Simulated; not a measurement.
Input (PBE0/def2-QZVPP):
A basis named .json is the Basis Set Exchange file of that set.

Input:
```yaml
crystal:
  periodic: [false, false, false]
  atoms:
    - {symbol: O, position_ang: [0.33202246, 1.26333195, 0.22164394]}
    - {symbol: C, position_ang: [0.04689931, 0.01703971, 0.00188739]}
    - {symbol: N, position_ang: [0.96756786, -0.88784036, -0.18696653]}
    - {symbol: C, position_ang: [-1.39460548, -0.30999386, -0.02027044]}
    - {symbol: H, position_ang: [0.70599867, -1.84972292, -0.35549509]}
    - {symbol: H, position_ang: [-1.87846756, 0.29343208, -0.79149716]}
    - {symbol: H, position_ang: [-1.57306342, -1.36514710, -0.20795893]}
    - {symbol: H, position_ang: [-1.83354797, -0.02170943, 0.93746522]}
    - {symbol: H, position_ang: [1.95893566, -0.68158913, -0.17512909]}
    - {symbol: H, position_ang: [1.27722700, 1.49068828, 0.23852760]}
basis:
  gaussian:
    orbitals: def2-QZVPP.json
hamiltonian:
  xc: {name: PBE0}
total_charge: 1
```

End of the output:

```
integrals: 0.35 GiB planned
1079 factors; their error is unknown
mean field: 3.37 GiB planned
mean field evaluation 1: about -5684.3804 eV, gradient 8.9e1 eV
mean field evaluation 2: about -5680.6904 eV, gradient 9.7e1 eV
mean field evaluation 4: about -5698.5764 eV, gradient 6.0e0 eV
mean field evaluation 8: about -5698.6415 eV, gradient 9.4e-2 eV
mean field evaluation 16: about -5698.6440 eV, gradient 2.9e-5 eV
mean field -5698.64401787 eV, -209.4213049772 hartree, gradient 2.9e-5 eV, S^2 0.000000; 0 other end points of the search recorded, 0 dependent functions left out
reference -5698.64404615 eV, -209.4213060162 hartree; 16, 16 occupied and 392, 392 virtual orbitals, 1079 factors
Total energy: -5698.64404615 eV, -209.4213060162 hartree
```
